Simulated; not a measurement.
Input (BLYP/def2-TZVPD):

Input:
```yaml
crystal:
  periodic: [false, false, false]
  atoms:
    - {symbol: Si, position_ang: [0.00120404, 0.00180886, 1.38646730]}
    - {symbol: Si, position_ang: [-0.00120404, -0.00180886, -1.38646730]}
    - {symbol: H, position_ang: [0.00036886, 1.45904824, 1.58578438]}
    - {symbol: H, position_ang: [-1.25989583, -0.72729025, 1.58973123]}
    - {symbol: H, position_ang: [1.26366332, -0.72554387, 1.58753743]}
    - {symbol: H, position_ang: [-0.02742193, -1.45881578, -1.58576119]}
    - {symbol: H, position_ang: [-1.24993550, 0.74885627, -1.58757977]}
    - {symbol: H, position_ang: [1.27322108, 0.70374539, -1.58971209]}
basis:
  gaussian:
    orbitals: def2-TZVPD
hamiltonian:
  xc: {name: BLYP}
total_charge: 1
magnetization: {spin_polarized: true, initial_magnetization: 1}
output: {forces: true}
```

Output:

```
Functional definition: BLYP
integrals: 0.05 GiB planned
856 factors; their error is unknown
mean field: 0.51 GiB planned
mean field evaluation 1: about -15841.4975 eV, gradient 1.5e1 eV
mean field evaluation 2: about -15842.8743 eV, gradient 7.2e0 eV
mean field evaluation 4: about -15843.2090 eV, gradient 2.6e-1 eV
mean field evaluation 8: about -15843.1965 eV, gradient 1.2e-1 eV
mean field evaluation 16: about -15843.1966 eV, gradient 4.3e-5 eV
mean field -15843.19661147 eV, -582.2267365671 hartree, gradient 4.3e-5 eV, S^2 0.752056; 0 other end points of the search recorded, 0 dependent functions left out
the calculation of the forces begins
reference -15843.19698315 eV, -582.2267502262 hartree; 17, 16 occupied and 123, 124 virtual orbitals, 856 factors
Total energy: -15843.19698315 eV, -582.2267502262 hartree
Atom 0 at     0.001204     0.001809     1.386467 Å, force    -0.000110    -0.000137    -0.088409 eV/Å
Atom 1 at    -0.001204    -0.001809    -1.386467 Å, force     0.000110     0.000135     0.088409 eV/Å
Atom 2 at     0.000369     1.459048     1.585784 Å, force     0.000434     0.148449     0.026627 eV/Å
Atom 3 at    -1.259896    -0.727290     1.589731 Å, force    -0.128702    -0.073813     0.027050 eV/Å
Atom 4 at     1.263663    -0.725544     1.587537 Å, force     0.128348    -0.074522     0.026799 eV/Å
Atom 5 at    -0.027422    -1.458816    -1.585761 Å, force    -0.002168    -0.148432    -0.026618 eV/Å
Atom 6 at    -1.249936     0.748856    -1.587580 Å, force    -0.127468     0.076016    -0.026809 eV/Å
Atom 7 at     1.273221     0.703745    -1.589712 Å, force     0.129556     0.072305    -0.027049 eV/Å
Dipole moment:     0.000001    -0.000000    -0.000000 e Å
```
